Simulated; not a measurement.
Reaction (substitution at a C–O bond): `COCOC=O` + H₂S → `O=COCS` + CH₃OH

Computed with an electronic-structure code on PBE0-D4/def2-TZVP structures; ΔE is electronic, products minus reactants. CBS: MP2 limit from def2 TZ/QZ plus the TZ coupled-cluster correction, frozen cores. This one scheme is used for every species. One conformer a species, not always the lowest.

`COCOC=O`:

```xyz
12

C    -1.230   -1.377   -0.563
O     0.045   -0.983   -1.024
C     0.433    0.254   -0.599
O     0.730    0.184    0.812
C     1.130    1.321    1.369
O     1.261    2.367    0.802
H    -1.988   -0.629   -0.827
H    -1.234   -1.526    0.521
H    -1.468   -2.318   -1.056
H     1.339    0.535   -1.135
H    -0.344    1.016   -0.739
H     1.326    1.158    2.439
```

H₂S:

```xyz
3

S     0.222    0.135    0.562
H     0.412   -0.882   -0.291
H    -0.634    0.746   -0.271
```

`O=COCS`:

```xyz
9

O     0.641   -1.565   -1.366
C    -0.050   -1.601   -0.390
O    -0.327   -0.568    0.407
C     0.276    0.673    0.019
S     0.063    1.897    1.299
H    -0.558   -2.498   -0.007
H     1.349    0.535   -0.118
H    -0.153    1.003   -0.927
H    -1.242    2.125    1.083
```

CH₃OH:

Z-matrix (Å, degrees):
```
C
O 1 1.409
H 1 1.097 2 112.4
H 1 1.090 2 107.0 3 -118.5
H 1 1.097 2 112.4 3 123.0
H 2 0.959 1 108.5 3 -61.6
```

| species | CCSD(T)/CBS(def2) energy (Eh) |
| --- | --- |
| `COCOC=O` | -343.26357 |
| H₂S | -398.97279 |
| `O=COCS` | -626.61781 |
| CH₃OH | -115.61712 |

Work out ΔE.

ΔE = (-626.61781) + (-115.61712) − (-343.26357) − (-398.97279) = 0.00143 Eh = +3.8 kJ/mol.

Largest T1 diagnostic among the species: 0.015.

In def2-TZVPP, CCSD(T) changes the Hartree–Fock value by −6.7 kJ/mol (the triples alone add −0.8 kJ/mol) and MP2 changes it by −12.2 kJ/mol. At CCSD(T), def2-SVP lies +21.6 kJ/mol from the extrapolated value and def2-TZVPP +5.7 kJ/mol. Leaving LDA and LC-ωPBE aside and taking each functional with its dispersion term where it has one, the values, not all of them listed here, spread over 10.1 kJ/mol, from revPBE-D4 to CAM-B3LYP-D4. LDA lies +9.3 kJ/mol from PBE without D4.

Wall-clock times of runs on species here (3 to 12 atoms): revPBE-D4/def2-TZVPP single point (4 runs), 0.15 to 2.9 s each on 2 to 4 threads; PBE0-D4/def2-TZVPP single point (4 runs), 0.25 to 4 s each on 2 to 4 threads; CCSD(T)/def2-SVP single point (4 runs), 0.15 to 11 s each on 2 to 4 threads; LC-wPBE/def2-TZVPP single point, 3.5 s on 2 threads; PBE0-D4/def2-TZVP relaxation (4 runs), 0.6 to 76 s each on 2 to 4 threads; PBE0-D4/def2-TZVP vibrational analysis (4 runs), 2.9 s to 3.2 min each on 2 to 4 threads. The processor was Arm Neoverse V1 (where recorded). Some hosts were shared, so the times are rough. The program was a development build.
